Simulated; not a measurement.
The input, for the program:

```yaml
crystal:
  periodic: [false, false, false]
  atoms:
    - {symbol: Si, position_ang: [0.000000, -0.125497, 1.273837]}
    - {symbol: Mg, position_ang: [0.000000, -0.023720, -1.395115]}
    - {symbol: H, position_ang: [0.000000, 4.091482, 1.260370]}
    - {symbol: H, position_ang: [0.000000, -0.022638, -3.113730]}
basis:
  gaussian: {orbitals: 6-31G, point_charges: [{charge: -1.00, position_ang: [2.841, 0.330, -0.858]}]}
magnetization: {spin_polarized: true, initial_magnetization: 0}
correlation: {method: mp2, electrons: valence}
accuracy: high
output: {forces: true}
```

```sh
$ dft run in.yaml --threads 1 --pin off --events-out ev --progress --plain --max-ram 2393MiB
```

Output:

```
630 factors; integrals over basis functions are off by at most 3.5e-9 eV
mean field evaluation 1: about -13314.7151 eV, gradient 1.2e1 eV
mean field evaluation 2: about -13314.7434 eV, gradient 1.2e1 eV
mean field evaluation 4: about -13317.4963 eV, gradient 5.1e0 eV
mean field evaluation 8: about -13318.0759 eV, gradient 3.0e-3 eV
mean field evaluation 16: about -13318.0759 eV, gradient 6.8e-3 eV
mean field evaluation 32: about -13318.0759 eV, gradient 3.9e-8 eV
mean field evaluation 64: about -13320.9078 eV, gradient 1.6e-1 eV
mean field evaluation 96: about -13320.8486 eV, gradient 1.0e0 eV
mean field evaluation 128: about -13320.5572 eV, gradient 6.6e-1 eV
mean field evaluation 160: about -13319.7549 eV, gradient 3.5e0 eV
mean field evaluation 192: about -13318.0759 eV, gradient 1.4e-6 eV
mean field -13320.97684405 eV, -489.5368697365 hartree, gradient 3.5e-8 eV, S^2 1.439553; 17 other end points of the search recorded, 0 dependent functions left out
6 core orbitals not correlated: weight in the atoms' cores, before any rotation towards them, 1.000 or more for the frozen orbitals, at most 0.000 for the correlated occupied ones
reference -13320.97684405 eV, -489.5368697365 hartree; 8, 8 occupied and 16, 16 virtual orbitals, 630 factors
second order -1.12801840 eV of doubles, -0.00000000 eV of singles
the calculation of the forces begins
Total energy: -13322.10486245 eV, -489.5783236480 hartree
Atom 0 at     0.000000    -0.125497     1.273837 Å, force    -0.020307     0.027944     0.117504 eV/Å
Atom 1 at     0.000000    -0.023720    -1.395115 Å, force     1.585344     0.177328     0.346002 eV/Å
Atom 2 at     0.000000     4.091482     1.260370 Å, force    -0.002206    -0.025641    -0.001258 eV/Å
Atom 3 at     0.000000    -0.022638    -3.113730 Å, force    -0.349016    -0.025903    -0.422759 eV/Å
Dipole moment:     0.403545     0.072719    -0.221104 e Å
```

Forces (eV/Å):
```
Si  -0.020  0.028  0.118
Mg   1.585  0.177  0.346
H   -0.002 -0.026 -0.001
H   -0.349 -0.026 -0.423
```

Ran on 1 thread of Arm Neoverse V1, shared host: 2 s wall, 0.08 GiB peak host memory.
